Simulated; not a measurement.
Harmonic frequencies (cm⁻¹) at PBE0-D4/def2-TZVP from the program: 239, 415, 623, 660, 882, 1036, 1095, 1219, 1426, 2157, 3247, 3456.

Each molecule was computed in one conformer, which needn't be the lowest.

**Question.** Which molecule is it?
A. `N#CCF`
B. `NC#CF`
C. `FC1=CN1`
D. `N=C=CF`

**Answer.** D.

Wall-clock times of runs on species here: PBE0-D4/def2-TZVP vibrational analysis (4 runs), 23 to 45 s each. They ran on 2 threads of Arm Neoverse V2 or Intel Xeon 6975P-C (where recorded). Some shared hosts; development build.
